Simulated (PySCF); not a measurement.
**C3H6NS− (SMILES NC/C=C/[S-]): B3LYP/ANO-RCC-MB (sfX2C)**

What is the vertical ionisation energy of C3H6NS− at B3LYP/ANO-RCC-MB (sfX2C)? 

The calculation is run with PySCF 2.14.0.

### 1 The molecule

C3H6NS−: 11 atoms, total charge -1, spin state singlet. SMILES: `NC/C=C/[S-]`. The coordinates come from a GFN2-xTB relaxation. This is one conformer, not always the lowest.

Bond lengths: N1–C2 1.483 Å, C2–C3 1.494 Å, C3–C4 1.344 Å, C4–S5 1.701 Å, N1–H6 1.019 Å, N1–H7 1.018 Å, C2–H8 1.095 Å, C2–H9 1.099 Å, C3–H10 1.084 Å, C4–H11 1.094 Å. Some angles: N1–C2–C3 114.2°, C2–C3–C4 123.7°, C3–C4–S5 126.7°, N1–C2–H8 106.4°, N1–C2–H9 105.9°, C3–C2–H8 110.5°, C3–C2–H9 111.3°, C2–N1–H6 107.5°, C2–N1–H7 107.3°, C2–C3–H10 116.5°.

### 2 The energy at B3LYP/ANO-RCC-MB (sfX2C)

job.py

```python
from pyscf import gto, dft

mol = gto.M(
    atom='''
N     -0.656790     1.068780     1.325280
C      0.086980    -0.159770     0.955350
C      0.614540    -0.158990    -0.442820
C      0.018900    -0.796880    -1.464910
S      0.505530    -0.781200    -3.094670
H     -0.049220     1.864180     1.134450
H     -1.435580     1.157950     0.675340
H     -0.604660    -0.996110     1.103670
H      0.900100    -0.250940     1.688540
H      1.484810     0.458520    -0.631150
H     -0.864610    -1.405520    -1.249080
''',
    charge=-1,
    basis='ano-rcc-mb',
    max_memory=1860,
    verbose=3,
)

mf = dft.RKS(mol)
mf.xc = 'b3lyp'
mf = mf.x2c()
mf.conv_tol = 1e-10
mf.grids.level = 4
mf.kernel()
if not mf.converged:
    mf = mf.newton().run(mf.mo_coeff, mf.mo_occ)

energy = mf.e_tot
print(f'total energy: {energy:.8f} hartree')
```

Run with:

```sh
OMP_NUM_THREADS=1 python job.py
```

The program printed:

```text
converged SCF energy = -571.849246301962
total energy: -571.84924630 hartree
```

It took 16 s on 1 thread of Arm Neoverse V1, shared host; peak memory 0.28 GiB.

### 3 Doublet neutral C3H6NS, same level

run.py

```python
from pyscf import gto, dft

molecule = gto.M(
    atom=[
    ('N', (-0.656790, 1.068780, 1.325280)),
    ('C', (0.086980, -0.159770, 0.955350)),
    ('C', (0.614540, -0.158990, -0.442820)),
    ('C', (0.018900, -0.796880, -1.464910)),
    ('S', (0.505530, -0.781200, -3.094670)),
    ('H', (-0.049220, 1.864180, 1.134450)),
    ('H', (-1.435580, 1.157950, 0.675340)),
    ('H', (-0.604660, -0.996110, 1.103670)),
    ('H', (0.900100, -0.250940, 1.688540)),
    ('H', (1.484810, 0.458520, -0.631150)),
    ('H', (-0.864610, -1.405520, -1.249080)),
],
    verbose=3,
    spin=1,
    max_memory=1860,
    basis='ano-rcc-mb',
    charge=0,
)

mf = dft.UKS(molecule, xc='b3lyp')
mf = mf.x2c()
mf.conv_tol = 1e-10
mf.grids.level = 4
mf.kernel()
if not mf.converged:
    mf = mf.newton().run(mf.mo_coeff, mf.mo_occ)

energy = mf.e_tot
print(f'total energy: {energy:.8f} hartree')
```

Run with:

```sh
OMP_NUM_THREADS=1 python run.py
```

The program printed:

```text
WARN: HOMO -0.242177678800345 >= LUMO -0.242177678800344

converged SCF energy = -571.773107921937  <S^2> = 0.76931465  2S+1 = 2.0192223
total energy: -571.77310792 hartree
```

Run time: 29 s. Hardware: 1 thread of Arm Neoverse V1, shared host; peak memory 0.28 GiB.

### 4 What came out

Level: B3LYP/ANO-RCC-MB (sfX2C).

```
                                                              quantity          value
                                         singlet C3H6NS−: total energy  -571.84925 Eh
                                          singlet C3H6NS−: HOMO energy        0.83 eV
                                          singlet C3H6NS−: LUMO energy        6.15 eV
singlet C3H6NS−: HOMO–LUMO gap (to an unbound level, set by the basis)        5.32 eV
                                  doublet neutral C3H6NS: total energy  -571.77311 Eh
                                 doublet neutral C3H6NS: dipole moment         1.74 D
            doublet neutral C3H6NS: HOMO energy (highest over α and β)       -6.85 eV
             doublet neutral C3H6NS: LUMO energy (lowest over α and β)       -4.86 eV
                                          doublet neutral C3H6NS: ⟨S²⟩          0.769
                   vertical detachment energy (to the doublet neutral)       2.072 eV
```

Removing an electron at fixed nuclei costs 2.07 eV (200 kJ/mol). −ε(HOMO) before ionisation, -0.83 eV, is 2.90 eV below this ionisation energy. In a minimal basis such a difference can be off by several eV, whatever the method. Mulliken charges (singlet C3H6NS−) run from -0.56 on N1 to +0.22 on H7; they depend strongly on the basis. The HOMO (singlet C3H6NS−) lies at positive energy, 0.83 eV; only total energies tell whether the electron is bound. Mulliken charges (doublet neutral C3H6NS) run from -0.52 on N1 to +0.26 on H7.
